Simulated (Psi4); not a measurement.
**BHF2 (SMILES FBF): wB97X-V/def2-TZVPP**

What is the vertical ionisation energy of BHF2 at wB97X-V/def2-TZVPP? 

The calculation is run with Psi4 1.11.

1 further run of the same task is left out (set aside as unsound or not needed).

**1. Starting point**

BHF2: 4 atoms, total charge 0, spin state singlet. SMILES: `FBF`. The shape is that of a PBE0-D4/def2-TZVP optimisation.

Bond lengths: F1–B2 1.313 Å, B2–F3 1.313 Å, B2–H4 1.191 Å. Angles: F1–B2–F3 118.1°, F1–B2–H4 121.0°, F3–B2–H4 121.0°.

**2. The energy at wB97X-V/def2-TZVPP**

The input, input.json:

```json
{
 "schema_name": "qcschema_input",
 "schema_version": 1,
 "molecule": {
  "schema_name": "qcschema_molecule",
  "schema_version": 2,
  "symbols": ["F", "B", "F", "H"],
  "geometry": [2.18131087, 0.86341587, -0.68389188, -0.00359048, -0.05858151, 0.0476211, -2.070006, 0.9990982, -0.8294008, -0.10771439, -1.80393256, 1.46567158],
  "molecular_charge": 0,
  "molecular_multiplicity": 1,
  "fix_symmetry": "c1"
 },
 "driver": "energy",
 "model": {
  "method": "wb97x-v",
  "basis": "def2-TZVPP"
 },
 "keywords": {
  "reference": "rks",
  "puream": true,
  "e_convergence": 1e-09,
  "d_convergence": 1e-08,
  "scf_type": "pk",
  "dft_radial_points": 99,
  "dft_spherical_points": 590
 }
}
```

Run with:

```console
psi4 --qcschema input.json -n 1 --memory 1600MB
```

stdout, cut to the lines that bear on the results:

```text
[...]
  Running in c1 symmetry.
[...]
  Nuclear repulsion =   61.888554693034997
[...]
  Multiplicity = 1
[...]
  Nalpha       = 12
  Nbeta        = 12
[...]
    Number of basis functions: 107
[...]
   @RKS iter   1:  -225.21893323713499   -7.13993e-01   4.14922e-03 DIIS/ADIIS
[...]
   @RKS iter  10:  -225.27420028435668   -4.77485e-12   3.77622e-09 DIIS
[...]
    Orbital Energies [Eh]
    ---------------------
    Doubly Occupied:
       1A    -24.784647     2A    -24.784611     3A     -6.955263
       4A     -1.379174     5A     -1.349205     6A     -0.711898
       7A     -0.657830     8A     -0.640895     9A     -0.618021
      10A     -0.561192    11A     -0.545618    12A     -0.493247
[...]
  @RKS Final Energy:  -225.27420028435668
   => Energetics <=
    Nuclear Repulsion Energy =             61.8885546930349975
    One-Electron Energy =                -435.1563097836598217
    Two-Electron Energy =                 166.0601774220577909
    DFT Exchange-Correlation Energy =     -18.1675792844247503
    Empirical Dispersion Energy =           0.0000000000000000
    VV10 Nonlocal Energy =                  0.1009566686350787
    Total Energy =                       -225.2742002843566809
[...]
 Multipole Moments:
 ------------------------------------------------------------------------------------
     Multipole            Electronic (a.u.)      Nuclear  (a.u.)        Total (a.u.)
 ------------------------------------------------------------------------------------
 L = 1.  Multiply by 2.5417464519 to convert [e a0] to [Debye]
 Dipole X            :          0.0509719           -0.0675938           -0.0166219
 Dipole Y            :          0.8577785           -1.1322755           -0.2744970
 Dipole Z            :         -0.6969069            0.9199550            0.2230481
 Magnitude           :                                                    0.3540838
[...]
```

The result, in JSON:

```text
{
 "driver": "energy",
 "model": {
  "method": "wb97x-v",
  "basis": "def2-TZVPP"
 },
 "success": true,
 "return_result": -225.27420028435668,
 "properties": {
  "calcinfo_nbasis": 107,
  "calcinfo_nmo": 107,
  "calcinfo_nalpha": 12,
  "calcinfo_nbeta": 12,
  "calcinfo_natom": 4,
  "nuclear_repulsion_energy": 61.888554693035,
  "return_energy": -225.27420028435668,
  "scf_one_electron_energy": -435.1563097836598,
  "scf_two_electron_energy": 166.0601774220578,
  "scf_vv10_energy": 0.10095666863507874,
  "scf_xc_energy": -18.16757928442475,
  "scf_dipole_moment": [-0.016621893787648417, -0.2744970040361101, 0.22304809331257114],
  "scf_total_energy": -225.27420028435668,
  "scf_iterations": 10
 }
}
```

Wall time 36 s (1 thread of Intel Xeon Platinum 8488C (Sapphire Rapids), shared host); peak memory 0.71 GiB.

**3. The doublet cation**

The input, run_ase.py:

```python
import numpy as np
from ase.calculators.psi4 import Psi4
from ase import Atoms

a = Atoms(['F', 'B', 'F', 'H'], positions=[
    [1.154300, 0.456900, -0.361900],
    [-0.001900, -0.031000, 0.025200],
    [-1.095400, 0.528700, -0.438900],
    [-0.057000, -0.954600, 0.775600],
])
calc = Psi4(atoms=a, method='wb97x-v', basis='def2-TZVPP', memory='1600MB', num_threads=1, charge=1, multiplicity=2, label='bf2h', reference='uks')
calc.psi4.set_options({'puream': True, 'e_convergence': 1e-09, 'd_convergence': 1e-08, 'scf_type': 'pk', 'dft_radial_points': 99, 'dft_spherical_points': 590, 'maxiter': 200})
a.calc = calc

print(f'energy: {a.get_potential_energy():.6f} eV')
```

Run with:

```console
python run_ase.py
```

bf2h.dat, cut to the lines that bear on the results:

```text
[...]
  Running in c1 symmetry.
[...]
  Nuclear repulsion =   61.888554759542060
[...]
  Multiplicity = 2
[...]
  Nalpha       = 12
  Nbeta        = 11
[...]
    Number of basis functions: 107
[...]
   @UKS iter   1:  -224.69615482620790   -1.91214e-01   3.39352e-03 DIIS/ADIIS
[...]
   @UKS iter  13:  -224.75298661312002   -5.20117e-12   7.07586e-09 DIIS
[...]
   @S^2 Observed:                7.565884191E-01
[...]
    Orbital Energies [Eh]
    ---------------------
    Alpha Occupied:
       1A    -25.140312     2A    -25.140292     3A     -7.326992
       4A     -1.717546     5A     -1.688949     6A     -1.057252
       7A     -1.000411     8A     -0.995025     9A     -0.940009
      10A     -0.884622    11A     -0.882716    12A     -0.881196
    Alpha Virtual:
      13A     -0.234564    14A     -0.115604    15A     -0.087668
      16A     -0.086896    17A     -0.016724    18A      0.004616
      19A      0.099670    20A      0.123811    21A      0.211780
      22A      0.235419    23A      0.285765    24A      0.288773
      25A      0.326626    26A      0.422447    27A      0.436521
[...]
  @UKS Final Energy:  -224.75298661312002
   => Energetics <=
    Nuclear Repulsion Energy =             61.8885547595420604
    One-Electron Energy =                -427.0127777127137279
    Two-Electron Energy =                 158.2140824502625946
    DFT Exchange-Correlation Energy =     -17.9405378301032634
    Empirical Dispersion Energy =           0.0000000000000000
    VV10 Nonlocal Energy =                  0.0976917198923333
    Total Energy =                       -224.7529866131200151
[...]
 Multipole Moments:
 ------------------------------------------------------------------------------------
     Multipole            Electronic (a.u.)      Nuclear  (a.u.)        Total (a.u.)
 ------------------------------------------------------------------------------------
 L = 1.  Multiply by 2.5417464519 to convert [e a0] to [Debye]
 Dipole X            :         -0.0021620           -0.0675938           -0.0697558
 Dipole Y            :         -0.0357895           -1.1322755           -1.1680650
 Dipole Z            :          0.0291164            0.9199550            0.9490714
 Magnitude           :                                                    1.5066447
[...]
```

The script printed:

```text
energy: -6115.840279 eV
```

It took 50 s on 1 thread of Intel Xeon Platinum 8488C (Sapphire Rapids), shared host; peak memory 0.72 GiB.

**4. What came out**

Level: wB97X-V/def2-TZVPP.

| quantity | value |
| --- | --- |
| singlet BHF2: total energy | -225.27420 Eh |
| singlet BHF2: dipole moment | 0.90 D |
| singlet BHF2: HOMO energy | -13.42 eV |
| singlet BHF2: LUMO energy | 1.93 eV |
| singlet BHF2: HOMO–LUMO gap | 15.36 eV |
| doublet cation: total energy | -224.75299 Eh |
| doublet cation: HOMO energy (highest over α and β) | -22.83 eV |
| doublet cation: LUMO energy (lowest over α and β) | -14.92 eV |
| doublet cation: ⟨S²⟩ | 0.757 |
| vertical ionisation energy (to the doublet cation) | 14.183 eV |

The vertical ionisation energy comes to 14.18 eV (327 kcal/mol). −ε(HOMO) before ionisation, 13.42 eV, is 0.76 eV below this ionisation energy.
